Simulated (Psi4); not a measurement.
# BSiH5 (boranylsilane): DSD-PBEP86/def2-TZVP (density fitting for correlation)

Aim: the vertical singlet–triplet gap of BSiH5 (boranylsilane) at DSD-PBEP86/def2-TZVP (density fitting for correlation), from 2 runs. The job is set up through a Python script.

The results are computed with Psi4 1.11.

## 1. The system as given

BSiH5: 7 atoms, total charge 0, spin state singlet. As SMILES, `B[SiH3]`. Geometry: relaxed at PBE0-D4/def2-TZVP.

Bond lengths: B1–Si2 2.010 Å, B1–H3 1.196 Å, B1–H4 1.195 Å, Si2–H5 1.492 Å, Si2–H6 1.492 Å, Si2–H7 1.487 Å. Angles: B1–Si2–H5 108.8°, B1–Si2–H6 108.8°, B1–Si2–H7 115.1°, Si2–B1–H3 118.9°, Si2–B1–H4 123.6°, H5–Si2–H6 107.3°, H5–Si2–H7 108.3°, H6–Si2–H7 108.3°, H3–B1–H4 117.5°.

## 2. The energy at DSD-PBEP86/def2-TZVP (density fitting for correlation)

bh5si.xyz reads:

```xyz
7
BH5Si
B     -0.043200    -1.189000     0.204300
Si     0.089100     0.785300    -0.148500
H     -1.126000    -1.690600     0.290100
H      0.906400    -1.902500     0.335400
H     -0.616000     1.093400    -1.427200
H     -0.623600     1.516700     0.939600
H      1.474500     1.318800    -0.239500
```

run.py reads:

```python
import psi4

psi4.set_memory(2200000000)
psi4.set_num_threads(1)
psi4.set_output_file('psi4.out', False)

with open('bh5si.xyz') as f:
    atoms = ''.join(f.readlines()[2:])
geom = psi4.geometry('0 1\n' + atoms + 'symmetry c1\nno_reorient\nno_com')

psi4.set_options({
    'basis': 'def2-TZVP',
    'puream': True,
    'e_convergence': 1e-09,
    'd_convergence': 1e-08,
    'scf_type': 'pk',
    'dft_radial_points': 99,
    'dft_spherical_points': 590,
    'num_frozen_docc': 6,
})

e_tot, wfn = psi4.energy("dsd-pbep86", molecule=geom, return_wfn=True)
print('E =', round(e_tot, 9))
for k, v in sorted(psi4.core.scalar_variables().items()):
    print(f'{k:45s} {v:18.10f}')
```

Command:

```console
$ python run.py
```

psi4.out:

```text
[...]
  Running in c1 symmetry.
[...]
  Nuclear repulsion =   47.564448936710974
[...]
  Multiplicity = 1
[...]
  Nalpha       = 12
  Nbeta        = 12
[...]
    Number of basis functions: 98
[...]
   @RKS iter   1:  -316.78947564117829   -7.21191e-01   2.54332e-03 DIIS/ADIIS
[...]
   @RKS iter   9:  -316.82925671813513   -1.71667e-11   5.56834e-09 DIIS
[...]
    Orbital Energies [Eh]
    ---------------------
    Doubly Occupied:
       1A    -67.823047     2A     -7.318038     3A     -5.816590
       4A     -4.007153     5A     -4.006967     6A     -4.006454
       7A     -0.687651     8A     -0.599039     9A     -0.468566
      10A     -0.436760    11A     -0.423374    12A     -0.381907
[...]
  @RKS Final Energy:  -316.82925671813513
   => Energetics <=
    Nuclear Repulsion Energy =             47.5644489367109742
    One-Electron Energy =                -531.4224426263281202
    Two-Electron Energy =                 174.6415926694809571
    DFT Exchange-Correlation Energy =      -7.6128556979988744
    Empirical Dispersion Energy =           0.0000000000000000
    VV10 Nonlocal Energy =                  0.0000000000000000
    Total Energy =                       -316.8292567181351274
[...]
 Multipole Moments:
 ------------------------------------------------------------------------------------
     Multipole            Electronic (a.u.)      Nuclear  (a.u.)        Total (a.u.)
 ------------------------------------------------------------------------------------
 L = 1.  Multiply by 2.5417464519 to convert [e a0] to [Debye]
 Dipole X            :         -1.9564088            1.9779763            0.0215676
 Dipole Y            :        -10.3544934           10.1761752           -0.1783183
 Dipole Z            :          2.2224262           -2.1903816            0.0320447
 Magnitude           :                                                    0.1824539
[...]
```

Standard output:

```text
E = -316.950175433
CURRENT ENERGY                                   -316.9501754327
CURRENT REFERENCE ENERGY                         -316.8292567181
DD SOLVATION ENERGY                                 0.0000000000
DFT FUNCTIONAL TOTAL ENERGY                      -316.8292567181
DFT TOTAL ENERGY                                 -316.9501754327
DFT VV10 ENERGY                                     0.0000000000
DFT XC ENERGY                                      -7.6128556980
DOUBLE-HYBRID CORRECTION ENERGY                    -0.1209187145
DSD-PBEP86 DOUBLE-HYBRID CORRECTION ENERGY         -0.1209187145
DSD-PBEP86 TOTAL ENERGY                          -316.9501754327
GRID ELECTRONS ALPHA                               11.9999999774
GRID ELECTRONS BETA                                11.9999999774
GRID ELECTRONS TOTAL                               23.9999999548
NUCLEAR REPULSION ENERGY                           47.5644489367
ONE-ELECTRON ENERGY                              -531.4224426263
PCM POLARIZATION ENERGY                             0.0000000000
PE ENERGY                                           0.0000000000
SCF ITERATION ENERGY                             -316.8292567181
SCF ITERATIONS                                      9.0000000000
SCF TOTAL ENERGY                                 -316.8292567181
TWO-ELECTRON ENERGY                               174.6415926695
XC GRID RADIAL POINTS                              99.0000000000
XC GRID SPHERICAL POINTS                          590.0000000000
XC GRID TOTAL POINTS                           391230.0000000000
```

Wall time 19 s (1 thread of Intel Xeon Platinum 8259CL at 2.50GHz (Skylake/Cascade Lake), shared host); peak memory 0.9 GiB.

## 3. The triplet, same level

job.py reads:

```python
import psi4

psi4.set_memory(2200000000)
psi4.set_num_threads(1)
psi4.set_output_file('run.log', False)

mol = psi4.geometry("""
0 3
B     -0.043200    -1.189000     0.204300
Si     0.089100     0.785300    -0.148500
H     -1.126000    -1.690600     0.290100
H      0.906400    -1.902500     0.335400
H     -0.616000     1.093400    -1.427200
H     -0.623600     1.516700     0.939600
H      1.474500     1.318800    -0.239500
symmetry c1
no_reorient
no_com
""")

psi4.set_options({
    'basis': 'def2-TZVP',
    'reference': 'uks',
    'puream': True,
    'e_convergence': 1e-09,
    'd_convergence': 1e-08,
    'scf_type': 'pk',
    'dft_radial_points': 99,
    'dft_spherical_points': 590,
    'num_frozen_docc': 6,
    'maxiter': 100,
})

e, wfn = psi4.energy('dsd-pbep86', return_wfn=True)
print(f'dsd-pbep86 energy: {e:.10f} Eh')
```

Command:

```console
$ python job.py
```

run.log:

```text
[...]
  Running in c1 symmetry.
[...]
  Nuclear repulsion =   47.564448936710974
[...]
  Multiplicity = 3
[...]
  Nalpha       = 13
  Nbeta        = 11
[...]
    Number of basis functions: 98
[...]
   @UKS iter   1:  -316.64837265029030   -5.80088e-01   2.75951e-03 DIIS/ADIIS
[...]
   @UKS iter  14:  -316.70668954400514   -1.33014e-11   9.07130e-09 DIIS
[...]
   @S^2 Observed:                2.009521236E+00
[...]
    Orbital Energies [Eh]
    ---------------------
    Alpha Occupied:
       1A    -67.897204     2A     -7.298128     3A     -5.885810
       4A     -4.082386     5A     -4.074171     6A     -4.073776
       7A     -0.752596     8A     -0.624248     9A     -0.487210
      10A     -0.479370    11A     -0.448579    12A     -0.437778
      13A     -0.255713
    Alpha Virtual:
      14A      0.082396    15A      0.089624    16A      0.094528
      17A      0.105396    18A      0.140717    19A      0.159485
      20A      0.186561    21A      0.188529    22A      0.209121
      23A      0.231737    24A      0.243573    25A      0.249036
[...]
  @UKS Final Energy:  -316.70668954400514
   => Energetics <=
    Nuclear Repulsion Energy =             47.5644489367109742
    One-Electron Energy =                -530.4904740257672984
    Two-Electron Energy =                 173.8219957637638231
    DFT Exchange-Correlation Energy =      -7.6026602187126286
    Empirical Dispersion Energy =           0.0000000000000000
    VV10 Nonlocal Energy =                  0.0000000000000000
    Total Energy =                       -316.7066895440051439
[...]
 Multipole Moments:
 ------------------------------------------------------------------------------------
     Multipole            Electronic (a.u.)      Nuclear  (a.u.)        Total (a.u.)
 ------------------------------------------------------------------------------------
 L = 1.  Multiply by 2.5417464519 to convert [e a0] to [Debye]
 Dipole X            :         -1.9018963            1.9779763            0.0760800
 Dipole Y            :         -9.4475387           10.1761752            0.7286365
 Dipole Z            :          2.0603265           -2.1903816           -0.1300551
 Magnitude           :                                                    0.7440521
[...]
```

The script printed:

```text
dsd-pbep86 energy: -316.8213182811 Eh
```

Wall time 38 s (1 thread of Intel Xeon Platinum 8259CL at 2.50GHz (Skylake/Cascade Lake), shared host); peak memory 0.9 GiB.

## 4. Outcome

Level: DSD-PBEP86/def2-TZVP (density fitting for correlation), 6 core orbitals frozen.

| quantity | value |
| --- | --- |
| singlet: total energy | -316.95018 Eh |
| singlet: HOMO energy (SCF part's orbitals) | -10.39 eV |
| singlet: LUMO energy (SCF part's orbitals) | -0.30 eV |
| singlet: HOMO–LUMO gap (SCF part's orbitals) | 10.09 eV |
| triplet: total energy | -316.82132 Eh |
| triplet: HOMO energy (SCF part's orbitals) (highest over α and β) | -6.96 eV |
| triplet: LUMO energy (SCF part's orbitals) (lowest over α and β) | -3.33 eV |
| triplet: ⟨S²⟩ | 2.010 |
| vertical energy of the triplet above the singlet | 3.506 eV |

What this shows: At this shape the triplet lies 3.51 eV (81 kcal/mol) above the singlet.
